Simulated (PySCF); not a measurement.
# From one method to the next for BS

What do other methods print for BS?

Computed with PySCF 2.14.0. Level: method and basis as typed in the scripts.

3 further runs of the same task are left out: 3 that didn't finish.

### Step 1. Starting geometry

BS: 2 atoms, charge 0, spin multiplicity 2.

Bond lengths: B1–S2 1.701 Å.

### Step 2. The run that the others are compared with

Contents of input.py:

```python
from pyscf import gto, scf, mp

mol = gto.M(
    atom='B 0 0 0; S 0 0 1.701',
    basis='sto-3g',
    charge=0,
    spin=1,
    verbose=4,
)
mf = scf.UHF(mol)
mf.kernel()
mp.MP2(mf, frozen=6).kernel()
mf.dip_moment()
print('orbital energies (hartree):', [e[max(0, n-3):n+3].round(4) for e, n in zip(mf.mo_energy, mol.nelec)])
```

The run is started by

```sh
$ OMP_NUM_THREADS=1 python input.py
```

Output:

```text
PySCF version 2.14.0

[INPUT] verbose = 4
[INPUT] num. atoms = 2
[INPUT] num. electrons = 21
[INPUT] charge = 0
[INPUT] spin (= nelec alpha-beta = 2S) = 1
[INPUT] symmetry False subgroup None
[INPUT] Mole.unit = angstrom
[INPUT] Symbol           X                Y                Z      unit          X                Y                Z       unit  Magmom
[INPUT]  1 B      0.000000000000   0.000000000000   0.000000000000 AA    0.000000000000   0.000000000000   0.000000000000 Bohr   0.0
[INPUT]  2 S      0.000000000000   0.000000000000   1.701000000000 AA    0.000000000000   0.000000000000   3.214424137885 Bohr   0.0

nuclear repulsion = 24.8878170920635
number of shells = 8
number of NR pGTOs = 42
number of NR cGTOs = 14
basis = sto-3g
ecp = {}

******** <class 'pyscf.scf.uhf.UHF'> ********
method = UHF
initial guess = minao
damping factor = 0
level_shift factor = 0
DIIS = <class 'pyscf.scf.diis.CDIIS'>
diis_start_cycle = 1
diis_space = 8
diis_damp = 0
SCF conv_tol = 1e-09
SCF conv_tol_grad = None
SCF max_cycles = 50
direct_scf = True
direct_scf_tol = 1e-13
number electrons alpha = 11  beta = 10
Set gradient conv threshold to 3.16228e-05
init E= -417.171980220638
[... the frontier-level lines of each cycle are left out ...]

cycle= 1 E= -417.32002559621  delta_E= -0.148  |g|= 0.329  |ddm|= 1.44
cycle= 2 E= -417.330497931158  delta_E= -0.0105  |g|= 0.374  |ddm|= 1.08
cycle= 3 E= -417.434946866662  delta_E= -0.104  |g|= 0.0442  |ddm|= 0.512
cycle= 4 E= -417.440522685762  delta_E= -0.00558  |g|= 0.0235  |ddm|= 0.168
cycle= 5 E= -417.443470776971  delta_E= -0.00295  |g|= 0.0189  |ddm|= 0.132
cycle= 6 E= -417.445197140527  delta_E= -0.00173  |g|= 0.0174  |ddm|= 0.0902
cycle= 7 E= -417.449462008749  delta_E= -0.00426  |g|= 0.0145  |ddm|= 0.255
cycle= 8 E= -417.451385567041  delta_E= -0.00192  |g|= 0.0199  |ddm|= 0.392
cycle= 9 E= -417.451405150547  delta_E= -1.96e-05  |g|= 0.00726  |ddm|= 0.219
cycle= 10 E= -417.451865530069  delta_E= -0.00046  |g|= 0.00636  |ddm|= 0.177
cycle= 11 E= -417.451937812691  delta_E= -7.23e-05  |g|= 0.00125  |ddm|= 0.0257
cycle= 12 E= -417.451945979174  delta_E= -8.17e-06  |g|= 0.000171  |ddm|= 0.0141
cycle= 13 E= -417.45194602293  delta_E= -4.38e-08  |g|= 4.06e-05  |ddm|= 0.000846
cycle= 14 E= -417.451946022314  delta_E= 6.16e-10  |g|= 2.65e-05  |ddm|= 0.000179
Extra cycle  E= -417.451946023034  delta_E= -7.2e-10  |g|= 2.11e-05  |ddm|= 7.44e-05
converged SCF energy = -417.451946023034  <S^2> = 1.1710433  2S+1 = 2.3841504

******** <class 'pyscf.mp.ump2.UMP2'> ********
nocc = (np.int64(5), np.int64(4)), nmo = (8, 8)
frozen orbitals 6
E(UMP2) = -417.528222741928  E_corr = -0.0762767188932576
E(SCS-UMP2) = -417.520906461111  E_corr = -0.0689604380766686
E_corr(same-spin) = -0.0260441822252775
E_corr(oppo-spin) = -0.0502325366679801
Dipole moment(X, Y, Z, Debye): -0.00000, -0.00000, -0.94208
orbital energies (hartree): [array([-0.3254, -0.25  , -0.25  ,  0.24  ,  0.24  ,  0.6827]), array([-0.3989, -0.3082, -0.3082,  0.2443,  0.3806,  0.3806])]
```

Run time: 1.4 s. Hardware: 1 thread of Intel Xeon Platinum 8175M at 2.50GHz, shared host; peak memory 0.11 GiB.

It gives: E(SCF) = -417.451946 Eh, 14 cycles, E(MP2) − E(SCF) = -0.07628 Eh, ⟨S²⟩ = 1.171, μ = 0.94 D (of the SCF density).

⟨S²⟩ = 1.17 against 0.75 for a pure state: the determinant is spin-contaminated. The bond length is a typed value, not an optimised one.

### Step 3. Population analysis

Run 1 changes step after the SCF: mp2 → analyze.

Contents of input.py:

```python
from pyscf import gto, scf

mol = gto.M(
    atom='B 0 0 0; S 0 0 1.701',
    basis='sto-3g',
    charge=0,
    spin=1,
    verbose=4,
)
mf = scf.UHF(mol)
mf.kernel()
mf.analyze()
print('orbital energies (hartree):', [e[max(0, n-3):n+3].round(4) for e, n in zip(mf.mo_energy, mol.nelec)])
```

The run is started by

```sh
$ OMP_NUM_THREADS=1 python input.py
```

Output:

```text
[... 36 set-up lines left out, the same as in an earlier log ...]
init E= -417.171980220638
[... the frontier-level lines of each cycle are left out ...]

cycle= 1 E= -417.32002559621  delta_E= -0.148  |g|= 0.329  |ddm|= 1.44
cycle= 2 E= -417.330497931158  delta_E= -0.0105  |g|= 0.374  |ddm|= 1.08
cycle= 3 E= -417.434946866662  delta_E= -0.104  |g|= 0.0442  |ddm|= 0.512
cycle= 4 E= -417.440522685762  delta_E= -0.00558  |g|= 0.0235  |ddm|= 0.168
cycle= 5 E= -417.443470776971  delta_E= -0.00295  |g|= 0.0189  |ddm|= 0.132
cycle= 6 E= -417.445197140527  delta_E= -0.00173  |g|= 0.0174  |ddm|= 0.0902
cycle= 7 E= -417.449462008749  delta_E= -0.00426  |g|= 0.0145  |ddm|= 0.255
cycle= 8 E= -417.451385567041  delta_E= -0.00192  |g|= 0.0199  |ddm|= 0.392
cycle= 9 E= -417.451405150547  delta_E= -1.96e-05  |g|= 0.00726  |ddm|= 0.219
cycle= 10 E= -417.451865530069  delta_E= -0.00046  |g|= 0.00636  |ddm|= 0.177
cycle= 11 E= -417.451937812691  delta_E= -7.23e-05  |g|= 0.00125  |ddm|= 0.0257
cycle= 12 E= -417.451945979174  delta_E= -8.17e-06  |g|= 0.000171  |ddm|= 0.0141
cycle= 13 E= -417.45194602293  delta_E= -4.38e-08  |g|= 4.06e-05  |ddm|= 0.000846
cycle= 14 E= -417.451946022314  delta_E= 6.16e-10  |g|= 2.65e-05  |ddm|= 0.000179
Extra cycle  E= -417.451946023034  delta_E= -7.2e-10  |g|= 2.11e-05  |ddm|= 7.44e-05
converged SCF energy = -417.451946023034  <S^2> = 1.1710433  2S+1 = 2.3841504
**** SCF Summaries ****
Total Energy =                        -417.451946023034338
Nuclear Repulsion Energy =              24.887817092063496
One-electron Energy =                 -629.935634960326070
Two-electron Energy =                  187.595871845228260
Two-electron Coulomb Energy =          216.764717752135482
DFT Exchange-Correlation Energy =      -29.168845906907222
**** MO energy ****
                             alpha | beta                alpha | beta
MO #1   energy= -90.6991830822049  | -90.7067747552779  occ= 1 | 1
MO #2   energy= -8.60607378241673  | -8.61699538652959  occ= 1 | 1
MO #3   energy= -7.35357946371888  | -7.29771573043747  occ= 1 | 1
MO #4   energy= -6.24113625677345  | -6.25289327816627  occ= 1 | 1
MO #5   energy= -6.22880267900297  | -6.25289327816625  occ= 1 | 1
MO #6   energy= -6.22880267900295  | -6.24311715200877  occ= 1 | 1
MO #7   energy= -0.824630588114944 | -0.862639908485922 occ= 1 | 1
MO #8   energy= -0.487801608073145 | -0.398885671403956 occ= 1 | 1
MO #9   energy= -0.325415189850207 | -0.308168204120438 occ= 1 | 1
MO #10  energy= -0.249959967981674 | -0.308168204120432 occ= 1 | 1
MO #11  energy= -0.249959967981672 | 0.244312049931529  occ= 1 | 0
MO #12  energy= 0.239971899653089  | 0.380581309876138  occ= 0 | 0
MO #13  energy= 0.239971899653092  | 0.380581309876143  occ= 0 | 0
MO #14  energy= 0.682678608157826  | 0.74363564856526   occ= 0 | 0

To work with the spin densities directly, `use mulliken_meta_spin()` only printing them here.

 ** Mulliken spin pop alpha/beta on meta-lowdin orthogonal AOs **
 ** Mulliken Spin Density (per AO)  **
spin_pop of  0 B 1s        0.00017
spin_pop of  0 B 2s        0.50610
spin_pop of  0 B 2px       0.39821
spin_pop of  0 B 2py       0.39821
spin_pop of  0 B 2pz       0.48386
spin_pop of  1 S 1s       -0.00000
spin_pop of  1 S 2s        0.00000
spin_pop of  1 S 3s       -0.01894
spin_pop of  1 S 2px      -0.00012
spin_pop of  1 S 2py      -0.00012
spin_pop of  1 S 2pz       0.00005
spin_pop of  1 S 3px      -0.39808
spin_pop of  1 S 3py      -0.39808
spin_pop of  1 S 3pz       0.02876
 ** Mulliken Spin Density (per atom)  **
spin density of  0 B =      1.78654
spin density of  1 S =     -0.78654
 ** Mulliken pop alpha/beta on meta-lowdin orthogonal AOs **
 ** Mulliken pop       alpha | beta **
pop of  0 B 1s        0.99991 | 0.99974
pop of  0 B 2s        0.84114 | 0.33504
pop of  0 B 2px       0.47990 | 0.08169
pop of  0 B 2py       0.47990 | 0.08169
pop of  0 B 2pz       0.63062 | 0.14676
pop of  1 S 1s        1.00000 | 1.00000
pop of  1 S 2s        0.99989 | 0.99988
pop of  1 S 3s        0.90120 | 0.92013
pop of  1 S 2px       0.99982 | 0.99994
pop of  1 S 2py       0.99982 | 0.99994
pop of  1 S 2pz       0.99961 | 0.99956
pop of  1 S 3px       0.52028 | 0.91837
pop of  1 S 3py       0.52028 | 0.91837
pop of  1 S 3pz       0.62764 | 0.59888
In total            11.00000 | 10.00000
 ** Mulliken atomic charges   ( Nelec_alpha | Nelec_beta ) **
charge of  0B =     -0.07640  (     3.43147      1.64493 )
charge of  1S =      0.07640  (     7.56853      8.35507 )
Dipole moment(X, Y, Z, Debye): -0.00000, -0.00000, -0.94208
orbital energies (hartree): [array([-0.3254, -0.25  , -0.25  ,  0.24  ,  0.24  ,  0.6827]), array([-0.3989, -0.3082, -0.3082,  0.2443,  0.3806,  0.3806])]
```

It took 1.4 s on 1 thread of Intel Xeon Platinum 8175M at 2.50GHz, shared host.

Outcome: E(SCF) = -417.451946 Eh (no change), 14 cycles, ⟨S²⟩ = 1.171, μ = 0.94 D.

### Step 4. RHF

Run 2 changes SCF type: UHF → RHF.

Contents of input.py:

```python
from pyscf import gto, scf, mp

mol = gto.M(
    atom='B 0 0 0; S 0 0 1.701',
    basis='sto-3g',
    charge=0,
    spin=1,
    verbose=4,
)
mf = scf.RHF(mol)
mf.kernel()
mp.MP2(mf, frozen=6).kernel()
mf.dip_moment()
print('orbital energies (hartree):', mf.mo_energy[..., max(0, mol.nelec[1]-3):mol.nelec[0]+3].round(4))
```

The run is started by

```sh
$ OMP_NUM_THREADS=1 python input.py
```

Output (excerpt; [...] marks lines left out):

```text
[lines on the frontier levels of each cycle are left out]
[... 20 set-up lines left out, the same as in an earlier log ...]
******** <class 'pyscf.scf.rohf.ROHF'> ********
method = ROHF
[... 12 set-up lines left out, the same as in an earlier log ...]
num. doubly occ = 10  num. singly occ = 1
[... 1 set-up line left out, the same as in an earlier log ...]
init E= -417.171980220638
cycle= 1 E= -417.32002559621  delta_E= -0.148  |g|= 0.415  |ddm|= 1.44
cycle= 2 E= -417.273084538704  delta_E= 0.0469  |g|= 0.59  |ddm|= 1.16
cycle= 3 E= -417.431060803446  delta_E= -0.158  |g|= 0.0448  |ddm|= 0.644
cycle= 4 E= -417.437574399201  delta_E= -0.00651  |g|= 0.0277  |ddm|= 0.219
cycle= 5 E= -417.438582920129  delta_E= -0.00101  |g|= 0.0099  |ddm|= 0.0923
cycle= 6 E= -417.438644230334  delta_E= -6.13e-05  |g|= 0.00454  |ddm|= 0.0142
cycle= 7 E= -417.438660115615  delta_E= -1.59e-05  |g|= 0.000418  |ddm|= 0.0119
cycle= 8 E= -417.438660391138  delta_E= -2.76e-07  |g|= 0.000234  |ddm|= 0.00318
cycle= 9 E= -417.438660514382  delta_E= -1.23e-07  |g|= 4.29e-05  |ddm|= 0.00134
cycle= 10 E= -417.438660518106  delta_E= -3.72e-09  |g|= 2.01e-06  |ddm|= 0.000184
cycle= 11 E= -417.438660518116  delta_E= -1e-11  |g|= 1.77e-07  |ddm|= 9.27e-06
Extra cycle  E= -417.438660518116  delta_E=    0  |g|= 6.42e-08  |ddm|= 6.69e-07
converged SCF energy = -417.438660518116

WARN: RMP2 method does not support ROHF method. ROHF object is converted to UHF object and UMP2 method is called.

******** <class 'pyscf.mp.ump2.UMP2'> ********
nocc = (np.int64(5), np.int64(4)), nmo = (8, 8)
frozen orbitals 6
E(UMP2) = -417.53341394615  E_corr = -0.0947534280335837
E(SCS-UMP2) = -417.530965704093  E_corr = -0.0923051859764866
E_corr(same-spin) = -0.0246910703813237
E_corr(oppo-spin) = -0.0700623576522601
Dipole moment(X, Y, Z, Debye): -0.00000, -0.00000, -1.77361
orbital energies (hartree): [-0.4116 -0.2565 -0.2565 -0.0881  0.2803  0.2803  0.699 ]
```

It took 1.3 s on 1 thread of Intel Xeon Platinum 8175M at 2.50GHz, shared host.

Result: E(SCF) = -417.438661 Eh (+0.3615 eV from the base), 11 cycles, E(MP2) − E(SCF) = -0.09475 Eh, μ = 1.77 D (of the SCF density).

On these ROHF orbitals the MP2 class gives a UMP2 expression without the singles term, not ROMP2.

[end of part 1 of 2]
